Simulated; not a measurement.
C$_{3}$H$_{3}$F$_{3}$ (`F/C=C\C(F)F`). Charge 0, multiplicity 1. Geometry: relaxed with PBE0-D4/def2-TZVP. It is one conformer, not always the lowest.

```xyz
9

F     1.651   -0.599    1.089
C     1.274    0.446    0.354
C     0.094    0.516   -0.233
C    -0.940   -0.544   -0.145
F    -1.254   -0.989   -1.392
F    -2.084   -0.034    0.385
H     2.041    1.210    0.301
H    -0.146    1.397   -0.816
H    -0.637   -1.403    0.457
```

Task: What is the dipole moment at PBE/def2-TZVPP? (Best estimate.)

Result: the program gave: 2.10 D, with components (1.77, 1.10, 0.24) D in this frame, pointing from negative to positive charge.

Task: And with r2SCAN, B3LYP, ωB97M-V? (Best estimate.)

Result: Computed: r2SCAN 2.18 D, B3LYP 2.24 D, ωB97M-V 2.25 D.

Task: Give the Mulliken charges with PBE, r2SCAN, ωB97M-V in def2-TZVPP. (Best estimate.)

Result: The calculation gave: 
```json
{"atom": "F1", "PBE": "-0.15", "r2SCAN": "-0.19", "ωB97M-V": "-0.19"}
{"atom": "C2", "PBE": "0.10", "r2SCAN": "0.15", "ωB97M-V": "0.13"}
{"atom": "C3", "PBE": "-0.16", "r2SCAN": "-0.17", "ωB97M-V": "-0.17"}
{"atom": "C4", "PBE": "0.26", "r2SCAN": "0.38", "ωB97M-V": "0.30"}
{"atom": "F5", "PBE": "-0.16", "r2SCAN": "-0.20", "ωB97M-V": "-0.19"}
{"atom": "F6", "PBE": "-0.16", "r2SCAN": "-0.20", "ωB97M-V": "-0.19"}
{"atom": "H7", "PBE": "0.10", "r2SCAN": "0.10", "ωB97M-V": "0.11"}
{"atom": "H8", "PBE": "0.11", "r2SCAN": "0.10", "ωB97M-V": "0.12"}
{"atom": "H9", "PBE": "0.06", "r2SCAN": "0.04", "ωB97M-V": "0.08"}
```

B3LYP here is the variant with VWN-RPA as its local correlation; programs differ in this.

Wall times of runs on this molecule (9 atoms): PBE0-D4/def2-TZVPP single point, 1.7 s; wB97M-V/def2-TZVPP single point, 6.5 s; PBE0-D4/def2-TZVP relaxation, 16 s. They ran on 4 threads of AMD EPYC 7B13. The hosts were shared, so the times are rough. The program was a development build.
